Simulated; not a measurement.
Scan of H2Si, triplet (an excited state: the ground state is a singlet): symmetric bend, bond length relaxed. Scanned: H-Si-H angle. Other coordinates (Si-H bond length) were minimised at PBE0/def2-TZVP.

The free coordinates were minimised at PBE0/def2-TZVP in PySCF; the energy column is CCSD(T) on UHF/aug-cc-pVQZ, frozen core run with the unnamed code, in kcal/mol.

```csv
a / °,Si-H bond length / Å,E
180,1.460,24.1
169.60,1.466,21.1
161.60,1.473,16.4
153.60,1.478,11.5
145.60,1.481,7.1
137.60,1.483,3.6
129.60,1.484,1.2
121.60,1.485,0.0
113.60,1.487,0.1
105.60,1.490,1.7
97.60,1.494,4.9
89.60,1.499,9.8
81.60,1.506,16.6
73.60,1.514,25.5
65.60,1.521,36.6
```

The scan ran from 180.0 to 60.0; at 60.0°, which is not shown, the relaxed Si-H bond length jumps to 1.624 Å.
